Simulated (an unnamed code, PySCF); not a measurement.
Dimer: C2H4 (SMILES C=C) (first 6 atoms) with C2H4 (SMILES C=C); geometry from B3LYP-D3(BJ)/def2-TZVP.
(charge 0, multiplicity 1):
```xyz
12

C      0.723     0.105     0.543
C     -0.561    -0.218     0.499
H      1.312     0.218    -0.359
H      1.238     0.271     1.482
H     -1.154    -0.332     1.399
H     -1.074    -0.383    -0.441
C     -0.241     0.698     4.253
C      0.081    -0.586     4.305
H     -0.341     1.224     3.311
H     -0.419     1.276     5.151
H      0.180    -1.109     5.248
H      0.259    -1.167     3.408
```

Interaction energies are E(AB) − E(A) − E(B) at the monomers' geometry in the complex; basis-set methods are counterpoise corrected.

Cores are frozen in the correlated methods. CBS(a, b) extrapolates the correlation energy as X⁻³ and adds the Hartree–Fock energy of set b.

Run with the unnamed code with Gaussian orbitals.

**Question.** Estimate the interaction energy that r2SCAN/def2-TZVPPD returns for this input.

**Answer.** -0.8 kcal/mol
